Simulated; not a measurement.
**Smallest direct gap on the k points sampled of wurtzite ZnS (high-temperature phase) at several levels of theory**

No measured value is used here.

```
level (code)     value (eV)
---------------  ----------
LDA              ?
BLYP          2.20
PBE           2.22
PBEsol        2.08
RPBE             ?
r²SCAN        2.78
```

Some entries are withheld; supply them.


- LDA, value (eV): 1.96
- RPBE, value (eV): 2.39

Computed values are for a static lattice.  Values are at the measured cell. Cutoffs differ between the levels. The program's density-functional and Hartree–Fock values are scalar-relativistic unless marked +SOC, with PAW data made under PBE.
